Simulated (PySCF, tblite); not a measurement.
# C4H4O: protonation, NMR shifts, electronic excitations, part 4 of 4

tblite 0.8.0 and PySCF 2.14.0. Atoms count from 0. Earlier steps stand in the parts before.

### 32 Electronic excitations: TDDFT PBE0/def2-SVPD

What the job is given:

```
{"job": {"kind": "uv", "xc": "PBE0", "basis": "def2-SVPD", "nstates": 6, "ntriplets": 0}, "charge": 0, "multiplicity": 1}
C      0.387929     0.922748    -0.246139
C     -0.923496     0.351153    -0.278536
C     -0.782504    -0.928021     0.169601
O      0.506417    -1.180831     0.471557
C      1.210033    -0.059432     0.219050
H      0.678978     1.931643    -0.530623
H     -1.848269     0.829809    -0.593448
H     -1.481315    -1.746575     0.322029
H      2.278093    -0.107678     0.415564
```

With the program's defaults for keys left out, this is: TDDFT PBE0/def2-SVPD, vertical, gas phase, core orbitals frozen in the response.

The log of the run:

```text
coarse grid: 7912 points
cycle   1  E = -229.5303564017  dE =  9.004e-01  |g| = 3.845e-01  |ddm| = 5.369e+00
cycle   2  E = -229.5145343569  dE =  1.582e-02  |g| = 4.907e-01  |ddm| = 1.019e+00
cycle   3  E = -229.5640535024  dE = -4.952e-02  |g| = 5.679e-02  |ddm| = 4.767e-01
cycle   4  E = -229.5645081907  dE = -4.547e-04  |g| = 2.880e-02  |ddm| = 9.030e-02
cycle   5  E = -229.5646718312  dE = -1.636e-04  |g| = 1.011e-02  |ddm| = 4.538e-02
cycle   6  E = -229.5646946415  dE = -2.281e-05  |g| = 3.543e-03  |ddm| = 2.422e-02
cycle   7  E = -229.5646978066  dE = -3.165e-06  |g| = 1.559e-04  |ddm| = 5.985e-03
final grid: 77528 points
cycle   8  E = -229.6037787828  dE = -1.220e-05  |g| = 9.473e-03  |ddm| = 7.432e-02
cycle   9  E = -229.6037481677  dE =  3.062e-05  |g| = 1.577e-02  |ddm| = 2.242e-02
cycle  10  E = -229.6037961375  dE = -4.797e-05  |g| = 1.802e-03  |ddm| = 1.600e-02
cycle  11  E = -229.6037969747  dE = -8.372e-07  |g| = 2.040e-04  |ddm| = 3.370e-03
cycle  12  E = -229.6037969822  dE = -7.542e-09  |g| = 1.042e-04  |ddm| = 4.528e-04
cycle  13  E = -229.6037969849  dE = -2.722e-09  |g| = 1.122e-05  |ddm| = 1.678e-04
cycle  14  E = -229.6037969850  dE = -3.206e-11  |g| = 1.418e-06  |ddm| = 2.800e-05
converged SCF energy = -229.6037969850

Static polarisability (au): isotropic 46.945, principal 32.599 51.732 56.505

Singlet excitations
state   eV       nm        f      main configurations
  1   6.3365    195.7   0.17414   H->L 0.97
  2   6.5137    190.3   0.00000   H->L+1 0.99
  3   6.8902    179.9   0.00019   H-1->L 0.52, H->L+2 0.47
  4   7.2472    171.1   0.04374   H->L+3 0.97
  5   7.4352    166.8   0.00000   H->L+4 1.00
  6   7.9191    156.6   0.00268   H->L+5 0.87, H-1->L+1 0.11
```

Wall time 8.1 s (1 thread of Arm Neoverse V1, shared host); peak memory 0.55 GiB.

The orbitals next to the gap, with their largest atomic shares:

```
orbital      eV                      atoms
 HOMO−3  -11.34  C0 25 %, C1 25 %, O3 21 %
 HOMO−2  -10.63  O3 39 %, C2 13 %, C4 13 %
 HOMO−1   -8.14  C0 28 %, C1 28 %, O3 24 %
   HOMO   -6.72  C2 28 %, C4 28 %, C1 15 %
   LUMO    0.19  C2 21 %, C4 21 %, O3 20 %
 LUMO+1    1.02  C2 16 %, C4 16 %, C1 13 %
 LUMO+2    1.67  C0 26 %, C1 26 %, C4 13 %
```

With each of the 6 states as a Gaussian band of 0.4 eV half-width at 1/e, the curve within the window shown has maxima at 196 nm (ε 7,100), 172 nm (ε 1,800) L/(mol cm). Beyond the last state computed it falls off for lack of states. The curve at chosen wavelengths:

(nm, ε (L/mol/cm)): (151, 67), (154, 125), (156, 185), (159, 353), (161, 552), (164, 986), (167, 1464), (169, 1701), (172, 1825), (174, 1772), (177, 1668), (180, 1831), (182, 2223), (185, 3278), (187, 4208), (190, 5646), (193, 6712), (195, 7035), (198, 6844), (200, 6319), (203, 5149), (206, 3816), (208, 2978), (211, 1920), (213, 1374), (216, 786)

Ground-state properties from the same run:

```
           property  computed
  dipole moment (D)      0.61
polarisability (Å³)      6.96
 HOMO–LUMO gap (eV)      6.90
      −ε(HOMO) (eV)      6.72
```

### 33 NMR shifts (C₄H₅O+, C1=CC[O+]=C1): GIAO PBE0/pcSseg-1

What the job is given:

```
{"job": {"kind": "nmr", "xc": "PBE0", "basis": "pcSseg-1", "pop": false}, "charge": 1, "multiplicity": 1}
C      0.336751     0.994547    -0.157948
C     -0.868022     0.394372    -0.378795
C     -0.724659    -1.045936    -0.127041
O      0.646634    -1.203332     0.249160
C      1.210737    -0.054060     0.223367
H      0.602014     2.047515    -0.247031
H     -1.799872     0.873072    -0.690630
H     -1.350751    -1.430615     0.699419
H      2.272448    -0.018229     0.491863
H     -0.911715    -1.686423    -1.008903
```

With the program's defaults for keys left out, this is: GIAO PBE0/pcSseg-1 NMR shielding, non-relativistic, gas phase.

The log of the run:

```text
coarse grid: 8536 points
cycle   1  E = -229.9737757337  dE =  1.166e+00  |g| = 4.292e-01  |ddm| = 2.794e+00
cycle   2  E = -229.9271449268  dE =  4.663e-02  |g| = 6.774e-01  |ddm| = 5.935e-01
cycle   3  E = -230.0093780463  dE = -8.223e-02  |g| = 1.076e-01  |ddm| = 3.664e-01
cycle   4  E = -230.0113537450  dE = -1.976e-03  |g| = 4.147e-02  |ddm| = 9.809e-02
cycle   5  E = -230.0117536698  dE = -3.999e-04  |g| = 8.780e-03  |ddm| = 3.692e-02
cycle   6  E = -230.0117680534  dE = -1.438e-05  |g| = 4.578e-03  |ddm| = 9.562e-03
cycle   7  E = -230.0117733360  dE = -5.283e-06  |g| = 8.855e-04  |ddm| = 3.685e-03
final grid: 82904 points
cycle   8  E = -230.0518625490  dE = -8.859e-06  |g| = 1.145e-02  |ddm| = 2.226e-02
cycle   9  E = -230.0518108171  dE =  5.173e-05  |g| = 2.035e-02  |ddm| = 1.691e-02
cycle  10  E = -230.0518869309  dE = -7.611e-05  |g| = 1.936e-03  |ddm| = 1.138e-02
cycle  11  E = -230.0518877820  dE = -8.510e-07  |g| = 1.999e-04  |ddm| = 1.404e-03
cycle  12  E = -230.0518877858  dE = -3.787e-09  |g| = 1.471e-04  |ddm| = 2.376e-04
cycle  13  E = -230.0518877915  dE = -5.728e-09  |g| = 2.518e-05  |ddm| = 1.233e-04
cycle  14  E = -230.0518877916  dE = -1.357e-10  |g| = 8.528e-06  |ddm| = 2.266e-05
converged SCF energy = -230.0518877916

GIAO shielding tensors (ppm)
atom      isotropic    diamagn.    paramagn.     s11        s22        s33       span
  0 C       46.834     254.778    -207.944    -38.913     29.863    149.553    188.466
  1 C      -16.710     257.148    -273.858   -143.123    -60.428    153.421    296.544
  2 C       90.055     250.282    -160.227     72.105     73.881    124.179     52.074
  3 O      -33.516     393.847    -427.363   -279.219    -94.794    273.464    552.683
  4 C      -26.970     253.437    -280.407   -117.786    -62.815     99.691    217.477
  5 H       23.126      29.184      -6.058     21.411     22.522     25.444      4.034
  6 H       21.261      28.644      -7.384     17.998     21.589     24.194      6.196
  7 H       24.743      26.170      -1.427     20.728     23.986     29.515      8.787
  8 H       21.491      26.922      -5.431     19.706     20.837     23.931      4.225
  9 H       24.740      25.921      -1.181     20.725     23.987     29.509      8.784
```

Wall time 5.9 s (1 thread of Arm Neoverse V1, shared host); peak memory 0.53 GiB.

Shifts follow as δ = σ(reference) − σ, with reference shieldings (ppm) from runs at the same level and on the same kind of geometry: ¹H TMS 31.27, ¹³C TMS 184.4, ¹⁷O H2O 334.6. The references are single molecules in the gas phase, so shifts against H2O, NH3, PH3, H3PO4 or CFCl3 are not on the usual liquid scales and can be off by tens of ppm. Atoms listed in one row are averaged.

```
 atoms                          environment  σ (ppm)  δ (ppm)
    C4             carbon bonded to C, O, H    -27.0    211.4
    C1              carbon bonded to 2 C, H    -16.7    201.1
    C0              carbon bonded to 2 C, H     46.8    137.6
    C2           carbon bonded to C, O, 2 H     90.1     94.4
    H6   hydrogen on a carbon bonded to 2 C    21.26    10.01
    H8  hydrogen on a carbon bonded to C, O    21.49     9.78
    H5   hydrogen on a carbon bonded to 2 C    23.13     8.14
H7, H9  hydrogen on a carbon bonded to C, O    24.74     6.53
    O3                 oxygen bonded to 2 C    -33.5    368.1
```

Ring of atoms C0, C1, C2, O3, C4: NICS(0) -4.6, NICS(1) -7.4, NICS(1)zz -16.4 ppm (means of both faces).

### 34 Electronic excitations (C₄H₅O+, C1=CC[O+]=C1): TDDFT PBE0/def2-SVPD

The job, as its differences from that of step 33:

```diff
@@ -1,2 +1,2 @@
-{"job": {"kind": "nmr", "xc": "PBE0", "basis": "pcSseg-1", "pop": false}, "charge": 1, "multiplicity": 1}
+{"job": {"kind": "uv", "xc": "PBE0", "basis": "def2-SVPD", "nstates": 6, "ntriplets": 0}, "charge": 1, "multiplicity": 1}
 C      0.336751     0.994547    -0.157948
```

With the program's defaults for keys left out, this is: TDDFT PBE0/def2-SVPD, vertical, gas phase, core orbitals frozen in the response.

The log of the run:

```text
coarse grid: 8536 points
cycle   1  E = -229.8472039549  dE =  1.121e+00  |g| = 4.136e-01  |ddm| = 4.590e+00
cycle   2  E = -229.8038178530  dE =  4.339e-02  |g| = 6.489e-01  |ddm| = 1.137e+00
cycle   3  E = -229.8825598610  dE = -7.874e-02  |g| = 1.042e-01  |ddm| = 6.038e-01
cycle   4  E = -229.8844902307  dE = -1.930e-03  |g| = 3.974e-02  |ddm| = 1.835e-01
cycle   5  E = -229.8848655030  dE = -3.753e-04  |g| = 9.289e-03  |ddm| = 7.117e-02
cycle   6  E = -229.8848833014  dE = -1.780e-05  |g| = 4.417e-03  |ddm| = 2.040e-02
cycle   7  E = -229.8848882936  dE = -4.992e-06  |g| = 8.996e-04  |ddm| = 7.542e-03
final grid: 82904 points
cycle   8  E = -229.9243165267  dE = -1.038e-05  |g| = 1.052e-02  |ddm| = 7.155e-02
cycle   9  E = -229.9242708476  dE =  4.568e-05  |g| = 1.868e-02  |ddm| = 2.631e-02
cycle  10  E = -229.9243383000  dE = -6.745e-05  |g| = 1.799e-03  |ddm| = 1.727e-02
cycle  11  E = -229.9243390737  dE = -7.737e-07  |g| = 2.003e-04  |ddm| = 2.518e-03
cycle  12  E = -229.9243390791  dE = -5.374e-09  |g| = 1.319e-04  |ddm| = 4.979e-04
cycle  13  E = -229.9243390838  dE = -4.690e-09  |g| = 2.500e-05  |ddm| = 2.356e-04
cycle  14  E = -229.9243390839  dE = -1.409e-10  |g| = 7.917e-06  |ddm| = 4.791e-05
converged SCF energy = -229.9243390839

Static polarisability (au): isotropic 41.770, principal 28.672 44.009 52.630

Singlet excitations
state   eV       nm        f      main configurations
  1   5.5650    222.8   0.13886   H->L 0.97
  2   6.4360    192.6   0.00208   H-2->L 0.98
  3   6.9464    178.5   0.00008   H-3->L 0.97
  4   7.5401    164.4   0.12527   H-1->L 0.95
  5   7.6575    161.9   0.00164   H-4->L 0.98
  6   8.9009    139.3   0.00207   H-5->L 0.98
```

Run time: 9.6 s. Hardware: 1 thread of Arm Neoverse V1, shared host; peak memory 0.59 GiB.

Frontier orbitals and where they lie:

```
orbital      eV                      atoms
 HOMO−3  -17.34  C0 21 %, C2 20 %, C1 17 %
 HOMO−2  -16.98  O3 44 %, C1 13 %, C2 12 %
 HOMO−1  -16.86  O3 29 %, C2 28 %, C4 14 %
   HOMO  -14.70  C0 37 %, C1 28 %, O3 14 %
   LUMO   -8.56  C4 31 %, C1 27 %, O3 15 %
 LUMO+1   -4.94  C0 37 %, C4 20 %, C1 19 %
 LUMO+2   -3.79  C2 21 %, C1 14 %, C4 13 %
```

With each of the 6 states as a Gaussian band of 0.4 eV half-width at 1/e, the curve within the window shown has maxima at 223 nm (ε 5,600), 165 nm (ε 5,100), 140 nm (ε 83) L/(mol cm). Beyond the last state computed it falls off for lack of states. The curve at chosen wavelengths:

```
 nm  ε (L/mol/cm)
135            48
140            83
144            55
149           113
153           655
158          2733
162          4667
167          4785
171          3146
176          1179
181           312
185           126
190           105
194           158
199           397
203           893
208          2060
213          3662
217          4841
222          5600
226          5439
231          4466
235          3402
240          2135
244          1344
249           683
```

Further results of this job:

```
           property  computed
polarisability (Å³)      6.19
 HOMO–LUMO gap (eV)      6.13
      −ε(HOMO) (eV)     14.70
```

### 35 NMR shifts (C₄H₅O+, C1=C[O+]=CC1): GIAO PBE0/pcSseg-1

What the job is given:

```
{"job": {"kind": "nmr", "xc": "PBE0", "basis": "pcSseg-1", "pop": false}, "charge": 1, "multiplicity": 1}
C      0.344933     1.015570     0.004642
C     -0.978292     0.355682    -0.155467
C     -0.801695    -0.951561     0.051306
O      0.560494    -1.198469     0.338520
C      1.212855    -0.115213     0.316504
H      0.712761     1.558843    -0.892581
H     -1.916955     0.854070    -0.396582
H     -1.429983    -1.839599     0.050751
H      2.288537    -0.159325     0.522725
H      0.394348     1.780922     0.809306
```

Level: GIAO PBE0/pcSseg-1 NMR shielding, non-relativistic, gas phase.

The log of the run:

```text
coarse grid: 8536 points
cycle   1  E = -229.9439141333  dE =  1.210e+00  |g| = 4.507e-01  |ddm| = 2.802e+00
cycle   2  E = -229.8622573416  dE =  8.166e-02  |g| = 7.802e-01  |ddm| = 8.057e-01
cycle   3  E = -229.9911163058  dE = -1.289e-01  |g| = 7.424e-02  |ddm| = 5.025e-01
cycle   4  E = -229.9916695428  dE = -5.532e-04  |g| = 5.002e-02  |ddm| = 7.689e-02
cycle   5  E = -229.9922214855  dE = -5.519e-04  |g| = 1.376e-02  |ddm| = 4.553e-02
cycle   6  E = -229.9922662599  dE = -4.477e-05  |g| = 3.020e-03  |ddm| = 1.104e-02
cycle   7  E = -229.9922684300  dE = -2.170e-06  |g| = 4.072e-04  |ddm| = 2.828e-03
final grid: 82904 points
cycle   8  E = -230.0323500562  dE = -1.098e-05  |g| = 1.061e-02  |ddm| = 2.027e-02
cycle   9  E = -230.0323103527  dE =  3.970e-05  |g| = 1.834e-02  |ddm| = 1.436e-02
cycle  10  E = -230.0323701673  dE = -5.981e-05  |g| = 1.853e-03  |ddm| = 9.597e-03
cycle  11  E = -230.0323709745  dE = -8.072e-07  |g| = 2.393e-04  |ddm| = 1.431e-03
cycle  12  E = -230.0323709827  dE = -8.168e-09  |g| = 1.424e-04  |ddm| = 2.389e-04
cycle  13  E = -230.0323709876  dE = -4.898e-09  |g| = 2.545e-05  |ddm| = 1.101e-04
cycle  14  E = -230.0323709877  dE = -1.144e-10  |g| = 1.227e-05  |ddm| = 2.782e-05
converged SCF energy = -230.0323709877

GIAO shielding tensors (ppm)
atom      isotropic    diamagn.    paramagn.     s11        s22        s33       span
  0 C      128.146     255.022    -126.877    100.244    137.432    146.762     46.518
  1 C       49.898     256.347    -206.449    -58.068     45.199    162.564    220.632
  2 C       19.830     253.114    -233.284    -71.376     55.526     75.341    146.717
  3 O     -129.760     394.034    -523.793   -439.731   -191.109    241.561    681.292
  4 C      -42.379     255.363    -297.742   -178.260    -60.042    111.167    289.427
  5 H       26.040      26.569      -0.529     21.628     24.200     32.293     10.666
  6 H       23.433      28.726      -5.293     21.515     24.034     24.751      3.235
  7 H       22.629      28.024      -5.396     20.166     22.350     25.369      5.202
  8 H       21.116      26.877      -5.760     19.269     19.757     24.323      5.053
  9 H       26.050      26.341      -0.291     21.633     24.203     32.314     10.681
```

Run time: 5.7 s. Hardware: 1 thread of Arm Neoverse V1, shared host; peak memory 0.53 GiB.

Shifts follow as δ = σ(reference) − σ, with reference shieldings (ppm) from runs at the same level and on the same kind of geometry: ¹H TMS 31.27, ¹³C TMS 184.4, ¹⁷O H2O 334.6. The references are single molecules in the gas phase, so shifts against H2O, NH3, PH3, H3PO4 or CFCl3 are not on the usual liquid scales and can be off by tens of ppm. Atoms listed in one row are averaged.

```
 atoms                          environment  σ (ppm)  δ (ppm)
    C4             carbon bonded to C, O, H    -42.4    226.8
    C2             carbon bonded to C, O, H     19.8    164.6
    C1              carbon bonded to 2 C, H     49.9    134.5
    C0            carbon bonded to 2 C, 2 H    128.1     56.3
    H8  hydrogen on a carbon bonded to C, O    21.12    10.15
    H7  hydrogen on a carbon bonded to C, O    22.63     8.64
    H6   hydrogen on a carbon bonded to 2 C    23.43     7.83
H5, H9   hydrogen on a carbon bonded to 2 C    26.05     5.22
    O3                 oxygen bonded to 2 C   -129.8    464.3
```

Ring of atoms C0, C1, C2, O3, C4: NICS(0) -4.2, NICS(1) -6.7, NICS(1)zz -15.9 ppm (means of both faces).

### 36 Electronic excitations (C₄H₅O+, C1=C[O+]=CC1): TDDFT PBE0/def2-SVPD

The job, as its differences from that of step 35:

```diff
@@ -1,2 +1,2 @@
-{"job": {"kind": "nmr", "xc": "PBE0", "basis": "pcSseg-1", "pop": false}, "charge": 1, "multiplicity": 1}
+{"job": {"kind": "uv", "xc": "PBE0", "basis": "def2-SVPD", "nstates": 6, "ntriplets": 0}, "charge": 1, "multiplicity": 1}
 C      0.344933     1.015570     0.004642
```

With the program's defaults for keys left out, this is: TDDFT PBE0/def2-SVPD, vertical, gas phase, core orbitals frozen in the response.

The log of the run:

```text
coarse grid: 8536 points
cycle   1  E = -229.8171869830  dE =  1.167e+00  |g| = 4.387e-01  |ddm| = 4.471e+00
cycle   2  E = -229.7374073166  dE =  7.978e-02  |g| = 7.584e-01  |ddm| = 1.495e+00
cycle   3  E = -229.8644316958  dE = -1.270e-01  |g| = 7.318e-02  |ddm| = 9.039e-01
cycle   4  E = -229.8650341127  dE = -6.024e-04  |g| = 4.809e-02  |ddm| = 1.365e-01
cycle   5  E = -229.8655550008  dE = -5.209e-04  |g| = 1.432e-02  |ddm| = 7.944e-02
cycle   6  E = -229.8656050332  dE = -5.003e-05  |g| = 2.941e-03  |ddm| = 2.207e-02
cycle   7  E = -229.8656071865  dE = -2.153e-06  |g| = 4.128e-04  |ddm| = 5.548e-03
final grid: 82904 points
cycle   8  E = -229.9049850380  dE = -1.204e-05  |g| = 9.807e-03  |ddm| = 7.192e-02
cycle   9  E = -229.9049494281  dE =  3.561e-05  |g| = 1.696e-02  |ddm| = 2.253e-02
cycle  10  E = -229.9050032221  dE = -5.379e-05  |g| = 1.720e-03  |ddm| = 1.485e-02
cycle  11  E = -229.9050039508  dE = -7.286e-07  |g| = 2.206e-04  |ddm| = 2.286e-03
cycle  12  E = -229.9050039587  dE = -7.984e-09  |g| = 1.237e-04  |ddm| = 4.136e-04
cycle  13  E = -229.9050039625  dE = -3.769e-09  |g| = 2.392e-05  |ddm| = 1.809e-04
cycle  14  E = -229.9050039626  dE = -1.020e-10  |g| = 1.188e-05  |ddm| = 5.334e-05
converged SCF energy = -229.9050039626

Static polarisability (au): isotropic 41.679, principal 29.041 46.694 49.302

Singlet excitations
state   eV       nm        f      main configurations
  1   4.3546    284.7   0.05565   H->L 0.99
  2   6.5222    190.1   0.00009   H-1->L 0.95
  3   7.2356    171.4   0.00095   H-2->L 0.93
  4   7.7335    160.3   0.04103   H->L+1 0.72, H-3->L 0.25
  5   7.8379    158.2   0.00371   H-4->L 0.95
  6   8.5497    145.0   0.00480   H->L+2 0.92
```

It took 9.5 s on 1 thread of Arm Neoverse V1, shared host; peak memory 0.59 GiB.

Frontier orbitals and where they lie:

```
orbital      eV                      atoms
 HOMO−3  -17.79  C0 36 %, O3 23 %, H5 13 %
 HOMO−2  -17.38  C0 28 %, C1 22 %, O3 14 %
 HOMO−1  -17.09  O3 34 %, C4 18 %, C0 18 %
   HOMO  -13.76  C2 36 %, C1 34 %, C4 10 %
   LUMO   -8.43  C4 43 %, O3 24 %, C0 10 %
 LUMO+1   -5.43  C2 36 %, C1 32 %, O3 10 %
 LUMO+2   -3.83  C4 21 %, C0 20 %, C1 11 %
```

With each of the 6 states as a Gaussian band of 0.4 eV half-width at 1/e, the curve within the window shown has maxima at 285 nm (ε 2,300), 160 nm (ε 1,800) L/(mol cm). Beyond the last state computed it falls off for lack of states. The curve at chosen wavelengths:

(nm, ε (L/mol/cm)): (140, 112), (148, 315), (155, 1246), (163, 1614), (170, 544), (178, 66), (186, 9), (193, 4), (201, 2), (208, 0), (216, 0), (224, 0), (231, 4), (239, 30), (246, 122), (254, 403), (262, 932), (269, 1511), (277, 2060), (284, 2252), (292, 2089), (300, 1651), (307, 1201), (315, 749), (322, 457), (330, 240)

Ground-state properties from the same run:

```
           property  computed
polarisability (Å³)      6.18
 HOMO–LUMO gap (eV)      5.32
      −ε(HOMO) (eV)     13.76
```

### 37 Spectra of the species

What the job is given:

```
{"job": {"kind": "pa", "geom": {"xc": "PBE0", "basis": "def2-SVP", "d3": "d3bj", "grid": 1}, "hess": 1, "level": {"xc": "wB97X", "basis": "def2-TZVP", "d3": "d3bj", "solvents": ["1,4-dioxane", "diethylether"]}, "spectra": true}, "charge": 0, "multiplicity": 1}
C      0.387929     0.922748    -0.246139
C     -0.923496     0.351153    -0.278536
C     -0.782504    -0.928021     0.169601
O      0.506417    -1.180831     0.471557
C      1.210033    -0.059432     0.219050
H      0.678978     1.931643    -0.530623
H     -1.848269     0.829809    -0.593448
H     -1.481315    -1.746575     0.322029
H      2.278093    -0.107678     0.415564
```

The log of the run:

```text
nmr c1ccoc1 +0: GIAO PBE0/pcSseg-1 NMR shielding, non-relativistic, gas phase
uv c1ccoc1 +0: TDDFT PBE0/def2-SVPD, vertical, gas phase, core orbitals frozen in the response
nmr C1=CC[O+]=C1 +1: GIAO PBE0/pcSseg-1 NMR shielding, non-relativistic, gas phase
uv C1=CC[O+]=C1 +1: TDDFT PBE0/def2-SVPD, vertical, gas phase, core orbitals frozen in the response
nmr C1=C[O+]=CC1 +1: GIAO PBE0/pcSseg-1 NMR shielding, non-relativistic, gas phase
uv C1=C[O+]=CC1 +1: TDDFT PBE0/def2-SVPD, vertical, gas phase, core orbitals frozen in the response
```

Run time: 44 s. Hardware: 1 thread of Arm Neoverse V1, shared host; peak memory 0.59 GiB.

This step only lists the spectra that were run on the species above.

### 38 Outcome

The summary covers parts 1 to 4.

| quantity | value |
| --- | --- |
| strongest single infrared mode (GFN2-xTB) | 1452 cm⁻¹, 62 km/mol |
| zero-point energy (GFN2-xTB) | 42.8 kcal/mol |
| point group | C2v |
| rotational constants (main isotopes) | 9.54, 9.31, 4.71 GHz |
| proton affinity (−ΔH), C2 (wB97X-D3(BJ)/def2-TZVP) | 833.9 kJ/mol |
| proton affinity (−ΔH), C0 (wB97X-D3(BJ)/def2-TZVP) | 787.2 kJ/mol |
| proton affinity (−ΔH), O3 (wB97X-D3(BJ)/def2-TZVP) | 704.7 kJ/mol |
| ¹³C shifts against TMS (PBE0/pcSseg-1, means over atoms taken as alike) | 146.1, 115.4 ppm |
| ¹H shifts against TMS (PBE0/pcSseg-1, means over atoms taken as alike) | 7.42, 6.55 ppm |
| ¹⁷O shifts against H2O (PBE0/pcSseg-1) | 307.0 ppm |
| lowest singlet (PBE0/def2-SVPD) | 6.34 eV (196 nm), f = 0.174 |

In words: No mode is imaginary among the 21: a minimum at this level. The strongest single mode, at 1452 cm⁻¹, is carried by C2, C4, C1, C0. GFN2-xTB is a fitted tight-binding method: band positions and strengths are rough. Its intensities can rank the bands wrongly. Over 6 steps the energy fell by 0.031 eV; of the close pairs, C0–H5 changed most, 1.071 to 1.088 Å (PBE0/def2-SVP). At wB97X-D3(BJ)/def2-TZVP the proton affinity (−ΔH) runs from 704.7 kJ/mol (O3) to 833.9 kJ/mol (C2). At PBE0/pcSseg-1: Shielding is most anisotropic at O3 (span 381 ppm, paramagnetic term -368 ppm). NICS(1)zz of -28 ppm above the planar ring from C0 marks a diatropic (aromatic) ring current. The first singlet state (HOMO→LUMO 0.97) lies at 6.34 eV and is bright.
